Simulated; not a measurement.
Reactions of `FC1C=N1`.

Isolated molecules relaxed with PBE0-D4/def2-TZVP; ΔE leaves out vibrations. CCSD(T)/CBS is the MP2 limit (def2-TZVPP, def2-QZVPP) plus CCSD(T) − MP2 in def2-TZVPP, frozen cores. This one scheme is used for every species, atoms too. Functionals use def2-TZVPP. B3LYP here is the variant with VWN-RPA as its local correlation; programs differ in this. No spin–orbit coupling; open shells (•) take unrestricted orbitals. Spin–orbit coupling would lower the free atoms: a little for C, F. One conformer a species, not always the lowest.

| reaction | B2PLYP (eV) | r2SCAN-D4 (eV) | B3LYP-D4 (eV) | CCSD(T)/CBS(def2) (eV) |
| --- | --- | --- | --- | --- |
| `FC1C=N1` → `N#CCF` | -1.50 | -1.27 | -1.44 | -1.43 |
| `FC1C=N1` + CH₃NH₂ → `CNC1C=N1` + H–F | -0.19 | -0.17 | -0.19 | -0.30 |
| `FC1C=N1` + H₂S → `SC1C=N1` + H–F | -0.09 | -0.06 | -0.08 | -0.21 |
| `FC1C=N1` → 2 C• + F• + 2 H• + N• | 25.03 | 25.30 | 25.26 | 25.13 |
| `FC1C=N1` → `FC1=CN1` | 1.83 | 1.81 | 1.79 | 1.83 |

Largest T1 diagnostic: 0.013, for `FC1=CN1`.

Wall times of runs on species here: PBE0-D4/def2-TZVP vibrational analysis (7 runs), 1.2 to 76 s each. They ran on 2 threads of Arm Neoverse V1 or Arm Neoverse V2 (where recorded). Some shared hosts; development build.
